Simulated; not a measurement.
Reaction (homolysis of the C–O bond): `OC(F)(F)F` → `F[C](F)F`• + `[OH]`•

Computed with an electronic-structure code on PBE0-D4/def2-TZVP structures; ΔE is electronic, products minus reactants. CBS: MP2 limit from def2 TZ/QZ plus the TZ coupled-cluster correction, frozen cores. This one scheme is used for every species. Functionals use def2-TZVPP. B3LYP here is the variant with VWN-RPA as its local correlation; programs differ in this. HSE06 is defined as in plane-wave codes. No spin–orbit coupling; open shells (•) take unrestricted orbitals. Each species was taken in one conformer, which may not be the lowest.

| level | ΔE (kJ/mol) | difference from CCSD(T)/CBS |
| --- | --- | --- |
| LDA (SPW92) | 588.5 | 90.1 |
| PBE-D4 | 487.7 | -10.7 |
| revPBE-D4 | 466.4 | -32.0 |
| BLYP-D4 | 461.4 | -37.0 |
| r2SCAN-D4 | 471.5 | -26.9 |
| B97M-V | 488.7 | -9.7 |
| PBE0-D4 | 481.4 | -17.0 |
| B3LYP-D4 | 467.7 | -30.7 |
| r2SCANh-D4 | 468.5 | -29.9 |
| r2SCAN0-D4 | 464.1 | -34.3 |
| HSE06-D4 | 481.9 | -16.5 |
| BHLYP-D4 | 455.8 | -42.6 |
| ωB97X-V | 491.8 | -6.6 |
| ωB97M-V | 500.6 | 2.2 |
| B2PLYP | 476.8 | -21.6 |
| PBE-QIDH | 492.0 | -6.4 |
| PBE | 484.3 | -14.1 |
| revPBE | 452.7 | -45.7 |
| r2SCAN | 470.7 | -27.7 |
| PBE0 | 478.6 | -19.8 |
| B3LYP | 462.2 | -36.2 |
| r2SCANh | 467.7 | -30.7 |
| r2SCAN0 | 463.2 | -35.2 |
| HSE06 | 479.4 | -19.0 |
| BHLYP | 452.3 | -46.1 |
| CAM-B3LYP | 479.2 | -19.2 |
| LC-ωPBE | 481.3 | -17.1 |
| HF/def2-SVP | 363.6 | -134.8 |
| MP2/def2-SVP | 518.0 | 19.6 |
| CCSD/def2-SVP | 485.1 | -13.3 |
| CCSD(T)/def2-SVP | 492.6 | -5.8 |
| HF/def2-TZVPP | 340.3 | -158.1 |
| CCSD/def2-TZVPP | 476.1 | -22.3 |
| CCSD(T)/def2-TZVPP | 487.2 | -11.2 |
| HF/def2-QZVPP | 339.0 | -159.4 |
| MP2/def2-QZVPP | 521.2 | 22.8 |
| SCS-MP2/def2-QZVPP | 508.2 | 9.8 |
| HF/CBS(def2) | 338.8 | -159.6 |
| MP2/CBS(def2) | 526.4 | 28.0 |
| CCSD/CBS(def2) | 487.2 | -11.2 |
| CCSD(T)/CBS | 498.4 | 0 |

Largest T1 diagnostic among the species: 0.014.

Leaving LDA and LC-ωPBE aside and taking each functional with its dispersion term where it has one, the values spread over 44.8 kJ/mol, from BHLYP-D4 to ωB97M-V. LDA lies +104.2 kJ/mol from PBE without D4, its usual overbinding. From r2SCAN to r2SCAN0 (25 % exact exchange), in def2-TZVPP and without D4, ΔE moves by −7.5 kJ/mol: exact exchange takes away binding that semilocal exchange gives to molecules. The D4 term adds +5.5 kJ/mol with B3LYP and +2.8 kJ/mol with PBE0; it sums over pairs of atoms, weighted by their polarisabilities, and B3LYP, whose exchange is more repulsive, gets the larger term.

CCSD(T)/CBS has its own doubt, a few kJ/mol and more with outer-core shells, so smaller differences from it don't rank the levels.

Wall-clock times of runs on species here (2 to 6 atoms): LC-wPBE/def2-TZVPP single point, 0.4 s; PBE-D4/def2-TZVPP single point (3 runs), 0.61 to 1.6 s each; HSE06-D4/def2-TZVPP single point, 1.9 s; r2SCAN-D4/def2-TZVPP single point (3 runs), 0.91 to 3.4 s each; wB97M-V/def2-TZVPP single point (3 runs), 1.1 to 6.5 s each; PBE0-D4/def2-TZVP vibrational analysis (3 runs), 2.7 to 60 s each. They ran on 2 threads of AMD EPYC 7R13 (where recorded). Some hosts were shared, so the times are rough. The program was a development build.
